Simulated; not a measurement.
A set of related cells and their volume per atom.

Cell A: Ti (hcp, P6₃/mmc), 2 atoms in the cell; spin state with PBE: run without spin, k-point mesh 24×24×14 on the run's own vectors.
```xyz
2
Lattice="2.9399 0.0000 0.0000 -1.4699 2.5460 0.0000 0.0000 0.0000 4.6538" Properties=species:S:1:pos:R:3 pbc="T T T"
Ti     0.0000     1.6973     1.1634
Ti     1.4699     0.8487     3.4903
```

Cell B: Ti (P6/mmm), 3 atoms in the cell; this is a cell whose start was taken from, or built on, an entry of a structure database, and that this text hasn't matched to a measured one; spin state with PBE: run without spin, k-point mesh 22×18×18 on the run's own vectors.
```xyz
3
Lattice="0.0000 0.0000 2.8329 4.5809 0.0000 0.0000 -2.2905 3.9672 0.0000" Properties=species:S:1:pos:R:3 pbc="T T T"
Ti     0.0000     0.0000     0.0000
Ti     0.0000     2.6448     1.4165
Ti     2.2905     1.3224     1.4165
```

Cell C: Ti (bcc, Im-3m), 1 atom in the cell; spin state with PBE: run without spin, k-point mesh 26×26×26 on the run's own vectors.
```xyz
1
Lattice="-1.6299 1.6299 1.6299 1.6299 -1.6299 1.6299 1.6299 1.6299 -1.6299" Properties=species:S:1:pos:R:3 pbc="T T T"
Ti     0.0000     0.0000     0.0000
```

Computed with an electronic-structure code (plane waves, PAW), the program's default PAW set. Each column's cells are at rest at that level. Cells are local rest points, mostly with their start's symmetry. The meshes named are those of the closing points.

Values (Å³):

```tsv
cell	PBE	r2SCAN (own geometry)
A	17.42	17.32
B	17.16	17.02
C	17.32	17.26
```

With PBE the value is lowest for B and highest for A. With r2SCAN (own geometry) the value is lowest for B and highest for A.

The program is an electronic-structure code.
